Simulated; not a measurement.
Input (B3LYP/def2-TZVPD):

Input:
```yaml
crystal:
  periodic: [false, false, false]
  atoms:
    - {symbol: Si, position_ang: [0.00522298, 0.00088878, 0.13274662]}
    - {symbol: H, position_ang: [-0.03423424, 1.08488138, -0.93662313]}
    - {symbol: H, position_ang: [-0.03888754, -1.09732424, -0.92182957]}
basis:
  gaussian:
    orbitals: def2-TZVPD
hamiltonian:
  xc: {name: B3LYP}
total_charge: -1
magnetization: {spin_polarized: true, initial_magnetization: 1}
```

Output:

```
Functional definition: B3LYP
integrals: 0.01 GiB planned
391 factors; their error is unknown
mean field: 0.14 GiB planned
mean field evaluation 1: about -7909.5789 eV, gradient 5.5e0 eV
mean field evaluation 2: about -7909.6943 eV, gradient 3.7e0 eV
mean field evaluation 4: about -7909.7647 eV, gradient 1.3e-1 eV
mean field evaluation 8: about -7909.7684 eV, gradient 1.7e-2 eV
mean field -7909.76844209 eV, -290.6786288131 hartree, gradient 2.3e-5 eV, S^2 0.755930; 0 other end points of the search recorded, 0 dependent functions left out
reference -7909.76862189 eV, -290.6786354206 hartree; 9, 8 occupied and 52, 53 virtual orbitals, 391 factors
Total energy: -7909.76862189 eV, -290.6786354206 hartree
```
